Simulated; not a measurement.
For Si (P6₃/mmc, No. 194; start mp-165; another form than the element's usual one), PBEsol (plane waves, PAW) gives:

| Property | Value |
|---|---|
| lattice constant a | 3.825 Å |
| lattice parameter c | 6.324 Å |

**Question.** What does PBE-D4 (plane waves, PAW) give for the same quantities?

**Answer.** 
- lattice constant a: 3.815 Å (decreases by 0.3 %)
- lattice parameter c: 6.311 Å (decreases by 0.2 %)

Changes are worked out from the printed values.

Unless a cell is named, each level is at its own relaxed cell (PBEsol 20.03, PBE-D4 19.88 Å³/atom).

Caveats: the relaxation could not lower the start's symmetry, so the cell can be a saddle point above a distorted one (PBEsol, PBE-D4). The program's density-functional and Hartree–Fock values are scalar-relativistic unless marked +SOC, with PAW data made under PBE.

A start named mp-… is a Materials Project structure, which can be a computed phase never made.
